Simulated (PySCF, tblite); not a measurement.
# methyl vinyl sulfone (C₃H₆O₂S): isotopologues and vibrational averages

Aim: rotational constants, zero-point energies and shieldings of isotopologues of methyl vinyl sulfone (C₃H₆O₂S) (`C=CS(C)(=O)=O`).

Programs: PySCF 2.14.0 with density-fitted response routines of our own, and tblite 0.8.0. All values are computed, except where a source is named. Atoms count from 0 throughout.

### 1 The molecule as given

12 atoms, charge 0, multiplicity 1; geometry from: force field or distance geometry start.

Bonds of the start (Å): C0–C1 1.36, C0–H6 1.11, C0–H7 1.06, C1–H8 1.12, C1–S2 1.70, C3–H10 1.16, C3–H11 1.08, C3–H9 1.07, S2–C3 1.81, S2–O4 1.51, S2–O5 1.49.

### 2 GFN2-xTB relaxation, lowest of a short conformer search

Job settings and geometry (Å):

```
{"job": {"xc": "GFN2-xTB", "basis": "xTB", "kind": "relax"}, "charge": 0, "multiplicity": 1}
C      2.164200    -0.397000    -0.200800
C      0.892100    -0.779600     0.111200
S     -0.270800     0.428600     0.385100
C     -1.799600     0.191700    -0.561400
O      0.250500     1.761300    -0.090700
O     -0.686900     0.541900     1.806600
H      2.336800     0.692000    -0.346500
H      2.931600    -1.110600    -0.324900
H      0.712500    -1.865500     0.292100
H     -1.707700    -0.421900    -1.435900
H     -2.646200    -0.208800     0.121600
H     -2.171600     1.165300    -0.859400
```

Launch:

```console
> OMP_NUM_THREADS=1 python ens_run.py task.json out
```

The driver reads the study from task.json and runs its stages one after another.

The log of the run:

```text
step      E/eV     max force
  0    -564.96315    6.192
  1    -565.48289    2.304
  2    -565.55728    1.160
  3    -565.58209    0.512
  4    -565.60056    0.425
  5    -565.62030    0.341
  6    -565.62734    0.300
  7    -565.63445    0.274
  8    -565.64138    0.318
  9    -565.64874    0.256
 10    -565.65396    0.228
 11    -565.65738    0.155
 12    -565.66125    0.254
 13    -565.66556    0.250
 14    -565.66894    0.142
 15    -565.67132    0.150
 16    -565.67354    0.143
 17    -565.67611    0.165
 18    -565.67885    0.151
 19    -565.68113    0.107
 20    -565.68280    0.132
 21    -565.68430    0.123
 22    -565.68598    0.116
 23    -565.68789    0.121
 24    -565.68982    0.112
 25    -565.69139    0.099
 26    -565.69240    0.081
 27    -565.69311    0.065
 28    -565.69382    0.074
 29    -565.69467    0.099
 30    -565.69555    0.100
 31    -565.69620    0.071
 32    -565.69656    0.040
 33    -565.69677    0.034
 34    -565.69699    0.041
 35    -565.69725    0.042
 36    -565.69748    0.033
 37    -565.69771    0.038
 38    -565.69803    0.050
 39    -565.69855    0.079
 40    -565.69934    0.097
 41    -565.70030    0.091
 42    -565.70142    0.107
 43    -565.70300    0.148
 44    -565.70512    0.149
 45    -565.70736    0.130
 46    -565.70917    0.110
 47    -565.71073    0.089
 48    -565.71142    0.191
 49    -565.71369    0.133
 50    -565.71503    0.090
 51    -565.71634    0.130
 52    -565.71708    0.061
 53    -565.71765    0.069
 54    -565.71916    0.097
 55    -565.72032    0.083
 56    -565.72149    0.061
 57    -565.72214    0.072
 58    -565.72265    0.081
 59    -565.72348    0.079
 60    -565.72429    0.074
 61    -565.72495    0.070
 62    -565.72536    0.048
 63    -565.72568    0.048
 64    -565.72599    0.045
 65    -565.72629    0.051
 66    -565.72660    0.035
 67    -565.72676    0.043
 68    -565.72687    0.030
 69    -565.72693    0.014
 70    -565.72694    0.011
 71    -565.72695    0.009
 72    -565.72697    0.008
 73    -565.72699    0.011
 74    -565.72700    0.012
 75    -565.72702    0.009
 76    -565.72703    0.009
 77    -565.72705    0.008
 78    -565.72706    0.008
 79    -565.72707    0.008
 80    -565.72708    0.008
 81    -565.72709    0.008
 82    -565.72710    0.012
 83    -565.72713    0.015
 84    -565.72716    0.018
 85    -565.72722    0.026
 86    -565.72731    0.033
 87    -565.72742    0.034
 88    -565.72753    0.032
 89    -565.72763    0.029
 90    -565.72770    0.019
 91    -565.72774    0.008
 92    -565.72774    0.006
 93    -565.72775    0.004
 94    -565.72775    0.004
 95    -565.72775    0.003
```

The energy fell by 0.765 eV, and the atoms moved 0.43 Å (root mean square).

### 3 Tight optimisation and Hessian

Job settings and geometry (Å):

```
{"job": {"xc": "B3LYP", "basis": "pcSseg-1", "grid": 2, "temperatures": [298.15, 1000], "kind": "geom"}, "charge": 0, "multiplicity": 1}
C      1.987712    -0.508609    -0.314136
C      0.845159    -0.716105     0.299003
S     -0.310138     0.646358     0.500033
C     -1.677996     0.191334    -0.606893
O      0.297558     1.850472     0.005192
O     -0.798098     0.633782     1.851787
H      2.206350     0.477592    -0.691144
H      2.731909    -1.275303    -0.458302
H      0.520256    -1.641187     0.740618
H     -1.284514     0.122729    -1.612443
H     -2.085244    -0.753610    -0.272543
H     -2.428160     0.969805    -0.544245
```

The log of the run:

```text
step   0  E = -18134.9509739 eV  max force = 2.25530
step   1  E = -18135.0810195 eV  max force = 0.26404
step   2  E = -18135.0839328 eV  max force = 0.19999
step   3  E = -18135.0872203 eV  max force = 0.08984
step   4  E = -18135.0878159 eV  max force = 0.07845
step   5  E = -18135.0882808 eV  max force = 0.03594
step   6  E = -18135.0884755 eV  max force = 0.01971
step   7  E = -18135.0885242 eV  max force = 0.00266
step   8  E = -18135.0885257 eV  max force = 0.00057
step   9  E = -18135.0885257 eV  max force = 0.00057
step  10  E = -18135.0885258 eV  max force = 0.00024
harmonic wavenumbers (cm-1): 107.8 195.9 234.7 251.2 307.8 383.3 448.0 497.9 616.0 647.8 751.4 956.8 967.0 987.0 1009.9 1019.8 1093.2 1260.7 1293.9 1329.5 1402.4 1446.3 1447.6 1670.1 3048.7 3130.2 3153.1 3163.7 3178.0 3223.8
```

Run time: 16 min. Hardware: 1 thread of Arm Neoverse V1, shared host; peak memory 0.64 GiB.

### 4 Displacements along the modes, parent

Job settings and geometry (Å):

```
{"job": {"xc": "B3LYP", "basis": "pcSseg-1", "grid": 2, "temperatures": [298.15, 1000], "kind": "vib", "mass_numbers": [12, 12, 32, 12, 16, 16, 1, 1, 1, 1, 1, 1]}, "charge": 0, "multiplicity": 1}
C      2.023902    -0.502591    -0.299925
C      0.846805    -0.707250     0.271671
S     -0.319376     0.648705     0.476922
C     -1.698442     0.192999    -0.601985
O      0.295848     1.871917    -0.076329
O     -0.809429     0.594739     1.868069
H      2.286198     0.477159    -0.694913
H      2.756803    -1.303310    -0.373248
H      0.524897    -1.646908     0.715340
H     -1.352840     0.168692    -1.637412
H     -2.099874    -0.772426    -0.285816
H     -2.449699     0.975530    -0.465448
```

The log of the run:

```text
mode    cm-1    km/mol   phi_rrr   E(+)/cm-1  E(-)/cm-1
  1    107.77     2.67       4.3      23.35      22.73
  2    195.91     0.27      -3.2      64.50      64.34
  3    234.68     1.59      29.1      43.95      41.57
  4    251.21     1.27      14.6      46.73      45.23
  5    307.78     1.58     -10.9      55.28      55.93
  6    383.31    13.32      18.2      69.68      68.51
  7    448.03    19.34      -4.6      80.55      80.82
  8    497.88    24.35      -1.9      89.58      89.87
  9    615.99     9.13     -31.4     110.86     112.93
 10    647.85    20.07     110.0     120.75     112.97
 11    751.45   129.96     -68.2     132.85     137.89
 12    956.81     6.07     -20.7     172.37     173.80
 13    966.99    27.15      14.2     175.38     174.33
 14    987.02     4.71       0.8     179.22     179.07
 15   1009.92    47.43       2.9     183.90     183.70
 16   1019.78     3.72      -4.3     183.90     184.26
 17   1093.20   169.11     181.8     203.46     190.35
 18   1260.66    57.52      34.8     228.62     225.94
 19   1293.88   146.99     -15.5     232.59     233.58
 20   1329.49    12.28     114.2     243.81     235.56
 21   1402.42    17.00      51.2     254.52     250.73
 22   1446.31     9.29     -25.3     259.54     261.34
 23   1447.62     8.88     -70.1     258.12     263.21
 24   1670.09     0.63    -391.0     287.08     315.21
 25   3048.67     0.63    1048.9     588.11     512.67
 26   3130.17     2.87    1269.1     611.49     520.29
 27   3153.11     0.77    -567.8     550.01     590.79
 28   3163.65     0.18    -604.3     550.71     594.11
 29   3177.99     0.30    1841.1     643.21     511.05
 30   3223.78     1.17      39.8     584.56     581.60
```

It took 17 min on 1 thread of Arm Neoverse V1, shared host; peak memory 0.75 GiB.

### 5 Displacements along the modes, 2H at atom 11

Changed since step 4:

```diff
@@ -1,2 +1,2 @@
-{"job": {"xc": "B3LYP", "basis": "pcSseg-1", "grid": 2, "temperatures": [298.15, 1000], "kind": "vib", "mass_numbers": [12, 12, 32, 12, 16, 16, 1, 1, 1, 1, 1, 1]}, "charge": 0, "multiplicity": 1}
+{"job": {"xc": "B3LYP", "basis": "pcSseg-1", "grid": 2, "temperatures": [298.15, 1000], "kind": "vib", "mass_numbers": [12, 12, 32, 12, 16, 16, 1, 1, 1, 1, 1, 2]}, "charge": 0, "multiplicity": 1}
 C      2.023902    -0.502591    -0.299925
```

The log of the run:

```text
mode    cm-1    km/mol   phi_rrr   E(+)/cm-1  E(-)/cm-1
  1    106.83     2.52       4.0      23.11      22.49
  2    169.22     0.17      -2.9      52.72      52.56
  3    230.28     1.49      22.3      42.82      41.04
  4    248.31     1.09      18.5      46.21      44.45
  5    305.01     1.90     -11.1      54.90      55.50
  6    377.93    14.87      14.2      68.58      67.73
  7    445.11    17.46      -2.4      80.03      80.27
  8    486.28    20.98      -3.2      87.45      87.79
  9    615.28     6.97     -37.0     110.51     112.96
 10    628.43    13.54     -90.1     110.19     116.55
 11    750.84   136.81      58.5     137.42     133.08
 12    824.63    31.57      15.8     149.40     148.22
 13    939.08     1.21      -1.8     169.92     169.94
 14    986.85     5.68       0.5     179.19     179.06
 15   1009.92    47.28       3.3     183.91     183.68
 16   1017.26     2.97       0.1     183.70     183.75
 17   1091.42   166.62    -199.3     189.41     203.78
 18   1236.69    15.31      47.7     224.95     221.52
 19   1251.42    78.70       5.6     225.59     225.20
 20   1262.84    20.92      41.7     229.27     226.08
 21   1299.67   109.47     -19.2     233.44     234.71
 22   1402.42    16.86     -51.2     250.73     254.52
 23   1425.00    10.94      99.8     260.32     253.11
 24   1670.07     0.64     391.0     315.20     287.07
 25   2282.59     1.45   -1208.1     370.46     457.23
 26   3090.09     0.62    1321.4     606.31     511.33
 27   3130.17     2.88    1269.3     611.50     520.29
 28   3163.05     0.17     167.8     578.28     566.21
 29   3177.99     0.30   -1841.3     511.04     643.21
 30   3223.78     1.17     -39.8     581.60     584.56
```

Run time: 17 min. Hardware: 1 thread of Arm Neoverse V1, shared host; peak memory 0.75 GiB.

### 6 Vibrational averages by isotopologue

Job settings and geometry (Å):

```
{"job": {"xc": "B3LYP", "basis": "pcSseg-1", "grid": 2, "temperatures": [298.15, 1000], "kind": "iso"}, "charge": 0, "multiplicity": 1}
C      2.023902    -0.502591    -0.299925
C      0.846805    -0.707250     0.271671
S     -0.319376     0.648705     0.476922
C     -1.698442     0.192999    -0.601985
O      0.295848     1.871917    -0.076329
O     -0.809429     0.594739     1.868069
H      2.286198     0.477159    -0.694913
H      2.756803    -1.303310    -0.373248
H      0.524897    -1.646908     0.715340
H     -1.352840     0.168692    -1.637412
H     -2.099874    -0.772426    -0.285816
H     -2.449699     0.975530    -0.465448
```

The log of the run:

```text
parent
  Be/MHz 4336.266 2426.12 2418.584
  B0/MHz 4302.642 2406.803 2400.66
  ZPE/cm-1 19611.7
  <sigma>(0 K)/ppm 41.051 23.034 160.078 124.823 98.856 77.533 24.471 24.864 24.506 28.474 28.246 27.910
2H at atom 11
  Be/MHz 4271.274 2367.587 2346.501
  B0/MHz 4238.023 2351.065 2327.376
  ZPE/cm-1 18924.2
  <sigma>(0 K)/ppm 41.012 23.072 160.157 125.153 99.138 77.847 24.470 24.862 24.506 28.494 28.266 28.026
```

Rotational constants (MHz) at equilibrium and in the ground state:

```tsv
isotopologue	Be	B0	zero-point change (cm⁻¹)
parent	4336.3, 2426.1, 2418.6	4302.6, 2406.8, 2400.7	0.0
2H at atom 11	4271.3, 2367.6, 2346.5	4238.0, 2351.1, 2327.4	-687.5
```

Shieldings of the first species (ppm): at equilibrium, the vibrational parts at 0 K, and the averages:

```tsv
atom	equilibrium	anharmonic	harmonic	0 K	298.15 K	1000 K
C0	44.78	0.61	-4.34	41.05	41.45	42.09
C1	28.11	-1.10	-3.98	23.03	21.80	15.27
S2	169.83	-5.17	-4.58	160.08	158.40	146.97
C3	129.78	-0.39	-4.57	124.82	123.64	118.14
O4	114.64	-4.96	-10.83	98.86	94.33	68.89
O5	92.87	-4.64	-10.69	77.53	73.18	48.97
H6	24.95	0.06	-0.53	24.47	24.48	24.45
H7	25.32	-0.02	-0.44	24.86	24.88	24.83
H8	25.00	0.00	-0.50	24.51	24.46	24.19
H9	29.14	0.09	-0.76	28.47	28.38	27.90
H10	28.89	0.09	-0.74	28.25	28.18	27.82
H11	28.54	0.12	-0.75	27.91	27.87	27.60
```

Isotope effects on the shieldings at 0 K (ppb; positive means more shielded):

```tsv
atom	2H at atom 11
C0	-40
C1	38
S2	79
C3	331
O4	282
O5	314
H6	-1
H7	-2
H8	1
H9	21
H10	20
H11	116
```

### 7 What came out

| quantity | value |
| --- | --- |
| point group | C1 |
| B0 of the first species | 4302.6, 2406.8, 2400.7 MHz |
| zero-point energy | 19612 cm⁻¹ |
| zero-point change of σ(O4) | -15.79 ppm |

**Reading.** Zero-point motion changes the shielding of O4 most, by -15.79 ppm. The largest secondary isotope effect is 331 ppb on C3, 1 bond from the change (2H at atom 11). The job flags a low mode; perturbation theory is less sure for low modes. Internal rotors are held in one well.
